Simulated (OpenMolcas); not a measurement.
# singlet [H2O]2+: a chain of runs

Aim: the energy (HF/3-21G), then the energy (FCI/3-21G) of singlet [H2O]2+. 

The results are computed with OpenMolcas 26.06.

## 1. Starting point

The species is [H2O]2+ (3 atoms), meant as a singlet with charge +2. SMILES of the parent species: `[OH2+]`. The coordinates come from a GFN2-xTB relaxation. That shape belongs to the parent species and isn't relaxed for this state.

Bond lengths: O1–H2 1.005 Å, O1–H3 1.005 Å. Angles: H2–O1–H3 120.7°.

## 2. The energy at HF/3-21G (run 1)

Contents of step1.inp:

```
&gateway
baslib
$CurrDir
coord
3
bohr
O     -0.48703911     0.32202823    -0.22620022
H      0.92600360     1.24396891     0.64369741
H     -0.43896448    -1.56601604    -0.41751609
basis
3-21G
group
NoSym
&seward
&scf
charge
2
prorbitals
1 1
```

The basis set 3-21G is read from a file made from the Basis Set Exchange's data (not shown).

Launch:

```sh
$ export MOLCAS_MEM=1860
$ pymolcas step1.inp > step1.log
```

The log of the run:

```text
--- Start Module: gateway ---
[...]
--- Stop Module: gateway /rc=_RC_ALL_IS_WELL_ ---
--- Start Module: seward ---
[...]
      Basis functions           13
--- Stop Module: seward /rc=_RC_ALL_IS_WELL_ ---
--- Start Module: scf ---
[...]
       Convergence after  11 Iterations
[...]
::    Total SCF energy                                -74.1889507280
[...]
      Total spin, S                                     0.0000000000
[...]
      Total electronic charge=    8.000000
      Total            charge=    2.000000
[...]
      Dipole Moment (debye):
      Origin of the operator (angstrom)=   -0.2145    0.1418   -0.0996
                   X=  2.3407E+00               Y= -1.5477E+00               Z=  1.0871E+00           Total=  3.0093E+00
      Center of Charge (angstrom)
[...]
--- Stop Module: scf /rc=_RC_ALL_IS_WELL_ ---
[...]
```

It took 1.8 s on 1 thread of Intel Xeon Platinum 8488C (Sapphire Rapids), shared host; peak memory 0.37 GiB.

## 3. A single-point energy at FCI/3-21G (run 2)

Contents of step2.inp:

```
* H2O full CI
&GATEWAY
BasLib
$CurrDir
Coord
3
bohr
O     -0.48703911     0.32202823    -0.22620022
H      0.92600360     1.24396891     0.64369741
H     -0.43896448    -1.56601604    -0.41751609
Basis
3-21G
Group
NoSym
&SEWARD
&RASSCF
FileOrb
$CurrDir/step1.ScfOrb
Spin
1
Nactel
6 0 0
Inactive
1
Ras2
12
CIRoot
3 3 1
OrbListing
Nothing
CIOnly
```

The basis set 3-21G is read from a file made from the Basis Set Exchange's data (not shown).

Launch:

```sh
$ export MOLCAS_MEM=1860
$ pymolcas step2.inp > step2.log
```

The log of the run:

```text
--- Start Module: gateway ---
[...]
--- Stop Module: gateway /rc=_RC_ALL_IS_WELL_ ---
--- Start Module: seward ---
[...]
      Basis functions           13
--- Stop Module: seward /rc=_RC_ALL_IS_WELL_ ---
--- Start Module: rasscf ---
[...]
      Number of active orbitals                 12
[...]
      Spin quantum number                      0.0
[...]
      Active orbitals                           12
[...]
      Number of CSFs                         15730
[...]
      Number of root(s) required                 3
[...]
      printout of CI-coefficients larger than  0.05 for root  1
      energy=     -74.290781
      conf/sym  111111111111     Coeff  Weight
             1  222000000000   0.94467 0.89240
             5  220200000000  -0.28343 0.08033
            10  022200000000  -0.05795 0.00336
[...]
      Natural orbitals and occupation numbers for root  1
      sym 1:   1.983345   1.979718   1.819591   0.177169   0.013864   0.016865   0.000070   0.000117   0.000849   0.006271
               0.001083   0.001059
      Natural orbitals and occupation numbers for root  2
      sym 1:   1.989294   1.979905   0.996040   0.995529   0.011198   0.016628   0.000068   0.000104   0.004791   0.004148
               0.001163   0.001131
      Natural orbitals and occupation numbers for root  3
      sym 1:   1.967232   1.963901   0.192047   1.837173   0.009488   0.016581   0.000073   0.000089   0.009436   0.000858
               0.001493   0.001630
[...]
::    RASSCF root number  1 Total energy:    -74.29078137
::    RASSCF root number  2 Total energy:    -74.26553414
::    RASSCF root number  3 Total energy:    -74.18363944
[...]
      Total electronic charge=    8.000000
      Total            charge=    2.000000
[...]
      Dipole Moment (debye):
      Origin of the operator (angstrom)=   -0.2145    0.1418   -0.0996
                   X=  1.7773E+00               Y= -1.1753E+00               Z=  8.2542E-01           Total=  2.2850E+00
      Center of Charge (angstrom)
[...]
--- Stop Module: rasscf /rc=_RC_ALL_IS_WELL_ ---
[...]
```

Run time: 2.4 s. Hardware: 1 thread of Intel Xeon Platinum 8488C (Sapphire Rapids), shared host; peak memory 0.37 GiB.

The roots found:

```
excited state  energy (eV)
            1        0.687
            2        2.915
```

## 4. What came out

| quantity | value |
| --- | --- |
| run 1, HF/3-21G: total energy | -74.18895 Eh |
| run 1, HF/3-21G: HOMO energy | -43.51 eV |
| run 1, HF/3-21G: LUMO energy | -25.55 eV |
| run 1, HF/3-21G: HOMO–LUMO gap | 17.96 eV |
| run 2, FCI/3-21G: total energy | -74.29078 Eh |
| run 2, FCI/3-21G: lowest excitation energy within this active space | 0.69 eV |
